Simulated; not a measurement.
**doublet HCl+ at 6 levels**

Wanted: a comparison of 6 runs (UB2PLYP/3-21G, U-wB97M-V/6-31G*, UCAM-B3LYP/6-31G*, UCCSDT(Q)/6-31G*, UCCSDTQ/6-31G*, FCI/6-31G*) of doublet HCl+. 

The results are computed with an electronic-structure code.

56 further runs of the same task are left out: 2 that didn't finish, 54 set aside as unsound or not needed.

**1. Starting point**

HCl+ has 2 atoms, charge +1, and is taken as a doublet. As SMILES of the parent species, `Cl`. Geometry: relaxed at PBE0-D4/def2-TZVP. That shape belongs to the parent species and isn't relaxed for this state.

Bond lengths: Cl1–H2 1.279 Å.

**2. A single-point energy at UB2PLYP/3-21G (run 1)**

Input file run.yaml:

```yaml
crystal:
  periodic: [false, false, false]
  atoms:
    - {symbol: Cl, position_ang: [0.546000, -0.178500, 0.280800]}
    - {symbol: H, position_ang: [-0.546000, 0.178500, -0.280800]}
basis:
  gaussian:
    orbitals: 3-21G.json
total_charge: 1
magnetization:
  spin_polarized: true
  initial_magnetization: 1
hamiltonian:
  xc: {name: B2PLYP}
correlation:
  frozen_orbitals: {Cl: 5, H: 0}
accuracy: high
```

The basis set 3-21G is read from a file made from the Basis Set Exchange's data (not shown).

On the command line:

```bash
dft run run.yaml --threads 1 --pin off --max-ram 2610MiB --events-out events.jsonl --progress --plain --runs-dir runs
```

What it wrote:

```text
Warning: RAYON_NUM_THREADS=1 ignored (pool sized by the plan → 1); use --threads N
Functional definition: B2PLYP
  name "B2PLYP"
  parameter a = 0.53
  parameter c = 0.27
  exchange = (1 - a)*b88_x + a*exact_x
  correlation = (1 - c)*lyp_c + c*(mp2_os + mp2_ss)
258 factors; integrals over basis functions are off by at most 4.2e-9 eV
mean field evaluation 1: about -12460.0759 eV, gradient 1.0e1 eV
mean field evaluation 2: about -12460.0742 eV, gradient 1.0e1 eV
mean field evaluation 4: about -12460.6882 eV, gradient 1.7e-1 eV
mean field evaluation 8: about -12460.6885 eV, gradient 3.0e-3 eV
mean field evaluation 16: about -12460.6885 eV, gradient 3.1e-8 eV
mean field -12460.68854246 eV, -457.9218577775 hartree, gradient 3.1e-8 eV, S^2 0.751246; 0 other end points of the search recorded, 0 dependent functions left out
5 core orbitals not correlated: weight in the atoms' cores, before any rotation towards them, 1.000 or more for the frozen orbitals, at most 0.000 for the correlated occupied ones
reference -12460.68855531 eV, -457.9218582497 hartree; 4, 3 occupied and 6, 7 virtual orbitals, 258 factors
second order -1.25739902 eV of doubles, -0.00000000 eV of singles
Total energy: -12461.02805305 eV, -457.9343345614 hartree
```

It took 0.56 s on 1 thread of Arm Neoverse V2, shared host; peak memory 0.09 GiB.

**3. A single-point energy at U-wB97M-V/6-31G(d) (spherical functions) (run 2)**

Input file job.yaml:

```yaml
crystal:
  periodic: [false, false, false]
  atoms:
    - {symbol: Cl, position_ang: [0.546000, -0.178500, 0.280800]}
    - {symbol: H, position_ang: [-0.546000, 0.178500, -0.280800]}
basis:
  gaussian: {orbitals: 6-31G_st_-spherical.json}
total_charge: 1
magnetization: {spin_polarized: true, initial_magnetization: 1}
hamiltonian: {xc: {name: wB97M-V}}
accuracy: high
```

The basis set 6-31G* is read from a file made from the Basis Set Exchange's data (not shown).

On the command line:

```bash
dft run job.yaml --threads 1 --pin off --max-ram 2610MiB --events-out events.jsonl --progress --plain --runs-dir runs
```

What it wrote, cut to the lines that bear on the results:

```text
Warning: RAYON_NUM_THREADS=1 ignored (pool sized by the plan → 1); use --threads N
Functional definition: wB97M-V
  name "wB97M-V"
[...]
  gx(w, u) = 1 - cx + cx01*u + cx10*w
  gss(w, u) = css00 + css04*u^4 + css10*w + css20*w^2 + css43*w^4*u^3
  gos(w, u) = cos00 + cos10*w + (cos20 + cos21*u)*w^2 + (cos60 + cos61*u)*w^6
[...]
      + integral(e_c_pw_mod_opposite_spin*gos(b97_w_opposite, b97_u_opposite)) + vv10(b, c)
319 factors; integrals over basis functions are off by at most 3.1e-9 eV
109 factors; integrals over basis functions are off by at most 1.5e-9 eV
[...]
mean field -12524.90136423 eV, -460.2816354525 hartree, gradient 3.2e-8 eV, S^2 0.751771; 0 other end points of the search recorded, 0 dependent functions left out
reference -12524.90136633 eV, -460.2816355294 hartree; 9, 8 occupied and 11, 12 virtual orbitals, 319 factors
Total energy: -12524.90136633 eV, -460.2816355294 hartree
```

Run time: 6.9 s. Hardware: 1 thread of Arm Neoverse V2, shared host; peak memory 0.25 GiB.

Runs 3 to 4 aren't shown in full; the table further down has their settings and results.

**4. A single-point energy at UCCSDTQ/6-31G(d) (spherical functions) (run 5)**

Input file job.yaml:

```yaml
crystal:
  periodic: [false, false, false]
  atoms:
    - {symbol: Cl, position_ang: [0.546000, -0.178500, 0.280800]}
    - {symbol: H, position_ang: [-0.546000, 0.178500, -0.280800]}
basis:
  gaussian:
    orbitals: 6-31G_st_-spherical.json
total_charge: 1
magnetization:
  spin_polarized: true
  initial_magnetization: 1
correlation:
  method: ccsdtq
  frozen_orbitals: {Cl: 5, H: 0}
accuracy: high
scf:
  omitted_lower_state_checks: [cluster_reference, increment]
```

The basis set 6-31G* is read from a file made from the Basis Set Exchange's data (not shown).

On the command line:

```bash
dft run job.yaml --threads 1 --pin off --max-ram 2610MiB --events-out events.jsonl --progress --plain --runs-dir runs
```

What it wrote, cut to the lines that bear on the results:

```text
Warning: RAYON_NUM_THREADS=1 ignored (pool sized by the plan → 1); use --threads N
Functional definition: HF
  name "HF"
[...]
319 factors; integrals over basis functions are off by at most 3.1e-9 eV
[...]
mean field -12507.22847763 eV, -459.6321688490 hartree, gradient 6.3e-8 eV, S^2 0.757344; 2 other end points of the search recorded, 0 dependent functions left out
5 core orbitals not correlated: weight in the atoms' cores, before any rotation towards them, 1.000 or more for the frozen orbitals, at most 0.000 for the correlated occupied ones
reference -12507.22847763 eV, -459.6321688490 hartree; 4, 3 occupied and 11, 12 virtual orbitals, 319 factors
second order -2.89066013 eV of doubles, -0.00000000 eV of singles
cycle   1  -3.31423022 eV  change   -4.2e-1 eV  update   4.0e-2
[...]
cycle  20  -3.50837966 eV  change   1.9e-10 eV  update  2.0e-10
Total energy: -12510.73685729 eV, -459.7610994236 hartree
Checks for a lower state left out: cluster_reference, increment
```

Run time: 14 s. Hardware: 1 thread of Arm Neoverse V2, shared host; peak memory 0.23 GiB.

**5. A single-point energy at FCI/6-31G(d) (spherical functions) (run 6)**

Input file in.yaml:

```yaml
basis:
  gaussian:
    orbitals: 6-31G_st_-spherical.json
crystal:
  periodic: [false, false, false]
  atoms:
    - symbol: Cl
      position_ang: [0.546000, -0.178500, 0.280800]
    - symbol: H
      position_ang: [-0.546000, 0.178500, -0.280800]
magnetization:
  spin_polarized: true
  initial_magnetization: 1
total_charge: 1
correlation:
  method: fci
  frozen_orbitals: {Cl: 5, H: 0}
accuracy: high
```

The basis set 6-31G* is read from a file made from the Basis Set Exchange's data (not shown).

On the command line:

```bash
dft run in.yaml --threads 1 --pin off --max-ram 2610MiB --events-out events.jsonl --progress --plain --runs-dir runs
```

What it wrote:

```text
Warning: RAYON_NUM_THREADS=1 ignored (pool sized by the plan → 1); use --threads N
Functional definition: HF
  name "HF"
  exchange = exact_x
  correlation = 0
319 factors; integrals over basis functions are off by at most 3.1e-9 eV
mean field evaluation 1: about -12506.7313 eV, gradient 8.4e0 eV
mean field evaluation 2: about -12506.7566 eV, gradient 8.4e0 eV
mean field evaluation 4: about -12507.2242 eV, gradient 6.6e-1 eV
mean field evaluation 8: about -12507.2285 eV, gradient 5.9e-4 eV
mean field evaluation 16: about -12507.2275 eV, gradient 3.1e-1 eV
mean field -12507.22847763 eV, -459.6321688490 hartree, gradient 6.3e-8 eV, S^2 0.757344; 2 other end points of the search recorded, 0 dependent functions left out
mean field evaluation 32: about -12507.1030 eV, gradient 2.4e-1 eV
5 core orbitals not correlated: weight in the atoms' cores, before any rotation towards them, 1.000 or more for the frozen orbitals, at most 0.000 for the correlated occupied ones
reference -12507.10297136 eV, -459.6275565785 hartree; 4, 3 occupied and 11, 12 virtual orbitals, 319 factors
state -12510.73635985 eV, -459.7610811428 hartree
Total energy: -12510.73635985 eV, -459.7610811428 hartree
```

Run time: 1.4 s. Hardware: 1 thread of Arm Neoverse V2, shared host.

**6. All runs side by side**

```csv
run,level,frozen core orbitals,energy (Eh),⟨S²⟩,wall time
1,UB2PLYP/3-21G,5,-457.934335,0.751,0.56 s
2,U-wB97M-V/6-31G* (spherical functions),–,-460.281636,0.752,6.9 s
3,UCAM-B3LYP/6-31G* (spherical functions),–,-460.319520,0.752,1.1 s
4,UCCSDT(Q)/6-31G* (spherical functions),5,-459.761085,0.757,2 s
5,UCCSDTQ/6-31G* (spherical functions),5,-459.761099,0.757,14 s
6,FCI/6-31G* (spherical functions),5,-459.761081,–,1.4 s
```

**7. Summary of results**

```
                                          quantity          value
                               run 6: total energy  -459.76108 Eh
run 6: correlation energy (5 core orbitals frozen)     -133.5 mEh
```

**Reading.** Against full CI in this basis: UCCSDT(Q) -0.0 mEh; UCCSDTQ -0.0 mEh. Totals of different functionals can't be ranked against each other. All runs together took 26 s, the longest 14 s.
